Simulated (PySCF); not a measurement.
# UCCSDT/STO-3G run of SiNH4 (SMILES [NH][SiH3])

Aim: the vertical doublet–quartet gap of SiNH4 at UCCSDT/STO-3G, from 2 runs. Input form: a Python script.

The results are computed with PySCF 2.14.0.

8 further runs of the same task are left out: 8 set aside as unsound or not needed.

## (1) The system as given

SiNH4 has 6 atoms, charge 0, and is taken as a doublet. As SMILES, `[NH][SiH3]`. The shape is that of a PBE0-D4/def2-TZVP optimisation.

Bond lengths: N1–Si2 1.753 Å, N1–H3 1.023 Å, Si2–H4 1.491 Å, Si2–H5 1.491 Å, Si2–H6 1.481 Å. Angles: N1–Si2–H4 110.8°, N1–Si2–H5 109.1°, N1–Si2–H6 109.3°, Si2–N1–H3 111.9°, H4–Si2–H5 108.6°, H4–Si2–H6 109.5°, H5–Si2–H6 109.5°.

## (2) A single-point energy at UCCSDT/STO-3G

File run.py:

```python
from pyscf import gto, cc

molecule = gto.Mole()
molecule.atom = [
    ('N', (0.592100, -0.835200, 0.909500)),
    ('Si', (-0.203700, 0.347600, -0.110000)),
    ('H', (0.922800, -1.640700, 0.372700)),
    ('H', (-1.310600, -0.282300, -0.885500)),
    ('H', (0.789500, 0.911800, -1.068900)),
    ('H', (-0.748100, 1.434800, 0.736200)),
]
molecule.spin = 1
molecule.charge = 0
molecule.max_memory = 1860
molecule.basis = 'sto-3g'
molecule.verbose = 4
molecule.build()

hf = molecule.UHF()
hf.conv_tol = 1e-10
hf.kernel()
if not hf.converged:
    hf = hf.newton().run(hf.mo_coeff, hf.mo_occ)

mycc = cc.CCSDT(hf, frozen=6)
mycc.kernel()
e_tot = mycc.e_tot
print('E = %.10f Eh' % e_tot)
```

The run is started by

```
$ OMP_NUM_THREADS=1 python run.py
```

The program printed:

```text
PySCF version 2.14.0

[INPUT] num. atoms = 6
[INPUT] num. electrons = 25
[INPUT] charge = 0
[INPUT] spin (= nelec alpha-beta = 2S) = 1
[INPUT] symmetry False subgroup None
[INPUT] Mole.unit = angstrom
[INPUT] Symbol           X                Y                Z      unit          X                Y                Z       unit  Magmom
[INPUT]  1 N      0.592100000000  -0.835200000000   0.909500000000 AA    1.118906838355  -1.578299259237   1.718705910292 Bohr   0.0
[INPUT]  2 Si    -0.203700000000   0.347600000000  -0.110000000000 AA   -0.384937211574   0.656868800899  -0.207869873702 Bohr   0.0
[INPUT]  3 H      0.922800000000  -1.640700000000   0.372700000000 AA    1.743839267749  -3.100473652574   0.704300926625 Bohr   0.0
[INPUT]  4 H     -1.310600000000  -0.282300000000  -0.885500000000 AA   -2.476675058855  -0.533469684965  -1.673352483302 Bohr   0.0
[INPUT]  5 H      0.789500000000   0.911800000000  -1.068900000000 AA    1.491938775344   1.723052280378  -2.019928254548 Bohr   0.0
[INPUT]  6 H     -0.748100000000   1.434800000000   0.736200000000 AA   -1.413704113787   2.711379043526   1.391216372905 Bohr   0.0

nuclear repulsion = 56.6744251402679
number of shells = 12
number of NR pGTOs = 54
number of NR cGTOs = 18
basis = sto-3g
ecp = {}

******** <class 'pyscf.scf.uhf.UHF'> ********
method = UHF
initial guess = minao
damping factor = 0
level_shift factor = 0
DIIS = <class 'pyscf.scf.diis.CDIIS'>
diis_start_cycle = 1
diis_space = 8
diis_damp = 0
SCF conv_tol = 1e-10
SCF conv_tol_grad = None
SCF max_cycles = 50
direct_scf = True
direct_scf_tol = 1e-13
number electrons alpha = 13  beta = 12
Set gradient conv threshold to 1e-05
init E= -341.106477308194
[... the frontier-level lines of each cycle are left out ...]

[... 57 lines left out ...]
converged SCF energy = -341.626066674145  <S^2> = 0.75882792  2S+1 = 2.0088085
[... 17 lines left out ...]
WARN: A large `blksize_v_aaa` is being used, which may cause large memory consumption
[... 3 lines left out ...]
WARN: A large `blksize_v_aab` is being used, which may cause large memory consumption
      for storing contraction intermediates. If memory is sufficient, consider using
      `pyscf.cc.uccsdt_highm.UCCSDT` instead.

Approximate memory usage estimate
    T3 memory                 126 KB
    R3 memory                 126 KB
    ERIs memory               486 KB
    T1-ERIs memory            486 KB
    Intermediates memory      486 KB
    Block workspace           579 KB
Init t2, MP2 energy = -0.0685345701731238
Init E_corr(UCCSDT) = -0.0685345701732022
cycle =  1  E_corr(UCCSDT) = -0.088107468383  dE = -1.957289820970e-02  norm(d tamps) = 6.24485246e-02
cycle =  2  E_corr(UCCSDT) = -0.095513763223  dE = -7.406294839895e-03  norm(d tamps) = 2.67466394e-02
cycle =  3  E_corr(UCCSDT) = -0.100316888900  dE = -4.803125677292e-03  norm(d tamps) = 1.31165560e-02
cycle =  4  E_corr(UCCSDT) = -0.100730812499  dE = -4.139235989733e-04  norm(d tamps) = 4.43914443e-03
cycle =  5  E_corr(UCCSDT) = -0.100746300787  dE = -1.548828796663e-05  norm(d tamps) = 2.59199672e-03
cycle =  6  E_corr(UCCSDT) = -0.100764851356  dE = -1.855056858255e-05  norm(d tamps) = 8.88638617e-04
cycle =  7  E_corr(UCCSDT) = -0.100778275613  dE = -1.342425695953e-05  norm(d tamps) = 4.37631219e-04
cycle =  8  E_corr(UCCSDT) = -0.100777916375  dE =  3.592380133088e-07  norm(d tamps) = 1.72651292e-04
cycle =  9  E_corr(UCCSDT) = -0.100777480289  dE =  4.360856053071e-07  norm(d tamps) = 8.89477571e-05
cycle = 10  E_corr(UCCSDT) = -0.100777454573  dE =  2.571573978760e-08  norm(d tamps) = 3.95051709e-05
cycle = 11  E_corr(UCCSDT) = -0.100777536892  dE = -8.231891009125e-08  norm(d tamps) = 1.57523584e-05
cycle = 12  E_corr(UCCSDT) = -0.100777439663  dE =  9.722956829938e-08  norm(d tamps) = 7.90665308e-06
cycle = 13  E_corr(UCCSDT) = -0.100777257700  dE =  1.819627091920e-07  norm(d tamps) = 5.64501055e-06
cycle = 14  E_corr(UCCSDT) = -0.100777085661  dE =  1.720387989013e-07  norm(d tamps) = 4.44056898e-06
cycle = 15  E_corr(UCCSDT) = -0.100777011141  dE =  7.452001944686e-08  norm(d tamps) = 3.26191553e-06
cycle = 16  E_corr(UCCSDT) = -0.100777031256  dE = -2.011512119371e-08  norm(d tamps) = 2.25498631e-06
cycle = 17  E_corr(UCCSDT) = -0.100777079925  dE = -4.866858822894e-08  norm(d tamps) = 1.19902041e-06
cycle = 18  E_corr(UCCSDT) = -0.100777101863  dE = -2.193847477294e-08  norm(d tamps) = 6.34527143e-07
UCCSDT converged
E(UCCSDT) = -341.7268437760079   E_corr = -0.1007771018632113
E_corr(same-spin) = -0.00438259055312675
E_corr(oppo-spin) = -0.0963945113100846
E = -341.7268437760 Eh
```

It took 2 s on 1 thread of Intel Xeon Platinum 8375C at 2.90GHz (Ice Lake), shared host; peak memory 0.12 GiB.

## (3) The quartet

File geometry.xyz:

```xyz
6
H4NSi
N      0.592100    -0.835200     0.909500
Si    -0.203700     0.347600    -0.110000
H      0.922800    -1.640700     0.372700
H     -1.310600    -0.282300    -0.885500
H      0.789500     0.911800    -1.068900
H     -0.748100     1.434800     0.736200
```

File calc.py:

```python
from pyscf import gto, cc

mol = gto.Mole()
mol.atom = 'geometry.xyz'
mol.basis = 'sto-3g'
mol.charge = 0
mol.verbose = 4
mol.spin = 3
mol.max_memory = 1860
mol.build()

hf = mol.UHF()
hf.conv_tol = 1e-10
hf.kernel()
if not hf.converged:
    hf = hf.newton().run(hf.mo_coeff, hf.mo_occ)

mycc = cc.CCSDT(hf, frozen=6)
mycc.kernel()
etot = mycc.e_tot
print('Final energy', etot)
```

The run is started by

```
$ OMP_NUM_THREADS=1 python calc.py
```

The program printed:

```text
PySCF version 2.14.0

[INPUT] num. atoms = 6
[INPUT] num. electrons = 25
[INPUT] charge = 0
[INPUT] spin (= nelec alpha-beta = 2S) = 3
[INPUT] symmetry False subgroup None
[INPUT] Mole.unit = angstrom
[INPUT] Symbol           X                Y                Z      unit          X                Y                Z       unit  Magmom
[INPUT]  1 N      0.592100000000  -0.835200000000   0.909500000000 AA    1.118906838355  -1.578299259237   1.718705910292 Bohr   0.0
[INPUT]  2 Si    -0.203700000000   0.347600000000  -0.110000000000 AA   -0.384937211574   0.656868800899  -0.207869873702 Bohr   0.0
[INPUT]  3 H      0.922800000000  -1.640700000000   0.372700000000 AA    1.743839267749  -3.100473652574   0.704300926625 Bohr   0.0
[INPUT]  4 H     -1.310600000000  -0.282300000000  -0.885500000000 AA   -2.476675058855  -0.533469684965  -1.673352483302 Bohr   0.0
[INPUT]  5 H      0.789500000000   0.911800000000  -1.068900000000 AA    1.491938775344   1.723052280378  -2.019928254548 Bohr   0.0
[INPUT]  6 H     -0.748100000000   1.434800000000   0.736200000000 AA   -1.413704113787   2.711379043526   1.391216372905 Bohr   0.0

nuclear repulsion = 56.6744251402679
number of shells = 12
number of NR pGTOs = 54
number of NR cGTOs = 18
basis = sto-3g
ecp = {}

******** <class 'pyscf.scf.uhf.UHF'> ********
method = UHF
initial guess = minao
damping factor = 0
level_shift factor = 0
DIIS = <class 'pyscf.scf.diis.CDIIS'>
diis_start_cycle = 1
diis_space = 8
diis_damp = 0
SCF conv_tol = 1e-10
SCF conv_tol_grad = None
SCF max_cycles = 50
direct_scf = True
direct_scf_tol = 1e-13
number electrons alpha = 14  beta = 11
Set gradient conv threshold to 1e-05
init E= -341.106477308194
[... the frontier-level lines of each cycle are left out ...]


[... 4 lines left out ...]
[... 58 lines left out ...]
converged SCF energy = -341.281306827531  <S^2> = 3.7574686  2S+1 = 4.0037326
[... 17 lines left out ...]
WARN: A large `blksize_v_aaa` is being used, which may cause large memory consumption
[... 3 lines left out ...]
WARN: A large `blksize_v_aab` is being used, which may cause large memory consumption
[... 9 lines left out ...]
Init t2, MP2 energy = -0.0549760326775923
[... 28 lines left out ...]
UCCSDT converged
[... 3 lines left out ...]
Final energy -341.36848263937316
```

It took 2.5 s on 1 thread of Intel Xeon Platinum 8375C at 2.90GHz (Ice Lake), shared host; peak memory 0.12 GiB.

## (4) Outcome

At UCCSDT/STO-3G, 6 core orbitals frozen:

| quantity | value |
| --- | --- |
| doublet: total energy | -341.72684 Eh |
| doublet: dipole moment (Hartree–Fock density) | 1.58 D |
| doublet: HOMO energy (Hartree–Fock orbitals) (highest over α and β) | -8.28 eV |
| doublet: LUMO energy (Hartree–Fock orbitals) (lowest over α and β) | 8.35 eV |
| doublet: correlation energy (6 core orbitals frozen) | -100.8 mEh |
| doublet: ⟨S²⟩ of the reference determinant | 0.759 |
| doublet: T1 diagnostic | 0.008 |
| quartet: total energy | -341.36848 Eh |
| quartet: dipole moment (Hartree–Fock density) | 2.95 D |
| quartet: correlation energy (6 core orbitals frozen) | -87.2 mEh |
| quartet: ⟨S²⟩ of the reference determinant | 3.757 |
| quartet: T1 diagnostic | 0.015 |
| vertical energy of the quartet above the doublet | 9.752 eV |

At this shape the quartet lies 9.75 eV (941 kJ/mol) above the doublet. In a minimal basis such a difference can be off by several eV, whatever the method. Mulliken charges (doublet) of the mean-field density run from -0.42 on N1 to +0.76 on Si2. Mulliken charges (quartet) of the mean-field density run from -0.20 on H6 to +0.46 on Si2.
